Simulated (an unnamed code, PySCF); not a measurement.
Molecule: C4H7O, net charge 0, doublet state. It need not be the lowest isomer of its formula. SMILES: C(=O)C[CH]C
Coordinates optimised at B3LYP-D3(BJ)/def2-TZVP (unnamed code):
```
C
H 1 1.0800
C 1 1.4802 2 118.15
H 3 1.1043 1 112.08 2 -122.43
H 3 1.1043 4 102.92 1 120.61
C 1 1.4836 2 121.24 3 180.00
H 6 1.0895 1 111.88 2 0.00
H 6 1.0990 7 107.67 1 123.24
H 6 1.0990 7 107.67 8 113.52
C 3 1.5075 4 106.45 5 111.76
O 10 1.2027 3 125.22 4 125.36
H 10 1.1107 11 120.48 3 180.00
```
Charge 0, spin multiplicity 2.


Property: enthalpy of formation at 298 K (from the atomisation energy, B3LYP-D3(BJ)/def2-TZVP harmonic zero-point and thermal terms from PySCF, and the atoms' enthalpies of formation in the G2/97 table; no spin-orbit terms, and no core term in the frozen-core levels), in kcal/mol. Valence correlation only, unless marked. Open shells are spin-unrestricted. Spin-orbit coupling is left out. Non-relativistic. The coupled-cluster limit lacks core correlation, which all-electron functionals hold. CBS(X,Y): correlation extrapolated as X^-3; Hartree-Fock from the larger set. The bracket is a focal-point correction in the basis named.

| level | program | enthalpy of formation at 298 K (kcal/mol) | minus last row |
|---|---|---|---|
| HF-D3(BJ)/def2-TZVPD | PySCF + dftd3 | 260.9 | 262.1 |
| SVWN5/def2-TZVPD | unnamed code | -176.7 | -175.5 |
| BLYP/def2-TZVPD | unnamed code | 5.1 | 6.3 |
| revPBE/def2-TZVPD | unnamed code | 8.1 | 9.3 |
| r2SCAN/def2-TZVPD | unnamed code | -9.7 | -8.5 |
| r2SCAN-D4/def2-TZVPD | unnamed code + dftd4 | -10.9 | -9.7 |
| B97M-V/def2-TZVPD | unnamed code | -4.7 | -3.5 |
| PBE0/6-31G* | unnamed code | -13.3 | -12.1 |
| PBE0/def2-SVP | unnamed code | -24.0 | -22.8 |
| PBE0-D3(BJ)/def2-TZVP | unnamed code + dftd3 | -14.5 | -13.3 |
| PBE0-D4/def2-TZVP | unnamed code + dftd4 | -14.1 | -12.9 |
| BHLYP-D4/def2-TZVPD | unnamed code + dftd4 | 30.6 | 31.8 |
| TPSSh/def2-TZVPD | PySCF | -3.5 | -2.3 |
| r2SCAN0-D4/def2-TZVPD | unnamed code + dftd4 | 6.7 | 7.9 |
| HSE06-D4/def2-TZVPD | unnamed code + dftd4 | -15.1 | -13.9 |
| CAM-B3LYP-D4/def2-TZVPD | unnamed code + dftd4 | -9.6 | -8.4 |
| B2PLYP-D4/def2-TZVPD | unnamed code + dftd4 | 6.3 | 7.5 |
| MP2/STO-3G | unnamed code | 33.5 | 34.7 |
| SCS-MP2/cc-pVDZ | unnamed code | 73.1 | 74.3 |
| CCSD/6-31G | unnamed code | 167.5 | 168.7 |
| RI-MP2/CBS(cc-pVTZ,cc-pVQZ)+[CCSD(T)-MP2]/cc-pVTZ | unnamed code | -1.2 | 0.0 |
